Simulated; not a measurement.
Worked example: C2H2ClF + CH3 → C2H2F + CH3Cl

Species: C2H2ClF (fluorochloroethylene) `C=C(F)Cl`, singlet; CH3 (methyl radical) `[CH3]`, doublet; C2H2F `C=[C]F`, doublet; CH3Cl (chloromethane) `CCl`, singlet. A radical takes Cl: the energy is the difference in strength between two C–Cl bonds in different surroundings.

Shapes, held fixed at every level: PBE0-D4/def2-TZVP. Programs: an electronic-structure code. The zero-point and thermal change to 298 K, harmonic and unscaled (PBE0-D4/def2-TZVP), is +8.0 kJ/mol.

At B2PLYP/def2-TZVPP; 1 Eh = 2625.50 kJ/mol:

```
species  energy (Eh)
C2H2ClF  -637.261571
    CH3   -39.811740
  C2H2F  -177.089680
  CH3Cl  -499.968088
```

Problem. Work out ΔH(298 K) of the reaction at this level.

Solution. 
1. Products less reactants: (-177.089680) + (-499.968088) − [(-637.261571) + (-39.811740)] = 0.015543 Eh = +40.8 kJ/mol.
2. With the thermal change: +40.8 + (+8.0) = +48.8 kJ/mol.

Other levels give +35.7 (HF/def2-SVP) to +52.0 kJ/mol (r2SCAN0-D4/def2-TZVPP). No measured value is set beside it here. Spin contamination: C2H2F (⟨S²⟩ up to 0.93). Open shells run unrestricted unless RO is named.

Cost: 32 timed runs behind this (inputs of 4 to 6 atoms) needed 0.35 to 73 s of wall time each (median 1.9 s), on 2 threads (processor not recorded). For example: PBE0-D4/def2-TZVPP single point (4 runs), 0.35 to 3.2 s each; PBE0-D4/def2-TZVP vibrational analysis (4 runs), 3.1 to 73 s each. This isn't a like-for-like benchmark. The program was a development build.
